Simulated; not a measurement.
The input, for the program:

```yaml
crystal:
  periodic: [false, false, false]
  atoms:
    - {symbol: N, position_ang: [-0.132454, -0.031601, -0.049187]}
    - {symbol: H, position_ang: [-0.429734, 0.936233, -0.049186]}
    - {symbol: H, position_ang: [-0.429733, -0.433900, 0.831073]}
    - {symbol: H, position_ang: [0.809546, -0.031600, -0.049187]}
    - {symbol: H, position_ang: [1.890546, -0.031600, -0.049187]}
basis:
  gaussian: {orbitals: "6-31++G**"}
magnetization: {spin_polarized: false, initial_magnetization: 1}
hamiltonian: {xc: {name: r2SCAN}}
correlation: {method: ccsd_t, electrons: all, diis_vectors: 1}
output: {forces: true}
```

```sh
$ dft run in.yaml --threads 1 --pin off --events-out ev --progress --plain --max-ram 2393MiB
```

Task: Roughly how long does this take on 1 thread of Arm Neoverse V1, shared host, and how much host memory?

Result: 7 s wall and 0.17 GiB.

```
404 factors; integrals over basis functions are off by at most 1.2e-3 eV
mean field evaluation 1: about -1542.9739 eV, gradient 6.2e1 eV
mean field evaluation 2: about -1542.9745 eV, gradient 6.2e1 eV
mean field evaluation 4: about -1550.2407 eV, gradient 1.6e1 eV
mean field evaluation 8: about -1551.1214 eV, gradient 1.6e-1 eV
mean field evaluation 16: about -1551.1216 eV, gradient 2.1e-5 eV
mean field evaluation 32: about -1515.8785 eV, gradient 2.5e1 eV
mean field -1551.12158023 eV, -57.0026666854 hartree, gradient 3.7e-6 eV, S^2 0.750000; 1 other end points of the search recorded, 0 dependent functions left out
reference -1541.55256899 eV, -56.6510120084 hartree; 6, 5 occupied and 37, 38 virtual orbitals, 404 factors
second order -5.65214257 eV of doubles, -0.19239069 eV of singles
cycle   1  -5.97701028 eV  change   -1.3e-1 eV  update   4.2e-2
cycle   2  -6.09285339 eV  change   -1.2e-1 eV  update   1.4e-2
cycle   3  -6.11366060 eV  change   -2.1e-2 eV  update   5.3e-3
cycle   4  -6.12402082 eV  change   -1.0e-2 eV  update   2.5e-3
cycle   5  -6.12521216 eV  change   -1.2e-3 eV  update   1.1e-3
cycle   6  -6.12619691 eV  change   -9.8e-4 eV  update   7.0e-4
cycle   7  -6.12631513 eV  change   -1.2e-4 eV  update   4.0e-4
cycle   8  -6.12657044 eV  change   -2.6e-4 eV  update   2.6e-4
cycle   9  -6.12651092 eV  change    6.0e-5 eV  update   1.3e-4
cycle  10  -6.12654744 eV  change   -3.7e-5 eV  update   8.9e-5
cycle  11  -6.12652962 eV  change    1.8e-5 eV  update   5.4e-5
cycle  12  -6.12654578 eV  change   -1.6e-5 eV  update   3.9e-5
cycle  13  -6.12654022 eV  change    5.6e-6 eV  update   2.1e-5
cycle  14  -6.12654555 eV  change   -5.3e-6 eV  update   1.4e-5
cycle  15  -6.12654452 eV  change    1.0e-6 eV  update   9.2e-6
cycle  16  -6.12654642 eV  change   -1.9e-6 eV  update   6.8e-6
cycle  17  -6.12654605 eV  change    3.7e-7 eV  update   4.2e-6
cycle  18  -6.12654668 eV  change   -6.3e-7 eV  update   2.8e-6
cycle  19  -6.12654653 eV  change    1.5e-7 eV  update   1.8e-6
perturbative correction -0.13064782 eV, -0.0048012190 hartree
the calculation of the forces begins
Total energy: -1547.80976334 eV, -56.8809596596 hartree
Atom 0 at    -0.132454    -0.031601    -0.049187 Å, force    -5.764467     0.051396     0.080003 eV/Å
Atom 1 at    -0.429734     0.936233    -0.049186 Å, force    -0.087334     0.122216    -0.044056 eV/Å
Atom 2 at    -0.429733    -0.433900     0.831073 Å, force    -0.087334    -0.090872     0.092844 eV/Å
Atom 3 at     0.809546    -0.031600    -0.049187 Å, force     3.797418    -0.117776    -0.183323 eV/Å
Atom 4 at     1.890546    -0.031600    -0.049187 Å, force     2.141719     0.035036     0.054532 eV/Å
Dipole moment:     0.038950     0.191667     0.298332 e Å
```

Forces (eV/Å):
```
N   -5.764  0.051  0.080
H   -0.087  0.122 -0.044
H   -0.087 -0.091  0.093
H    3.797 -0.118 -0.183
H    2.142  0.035  0.055
```
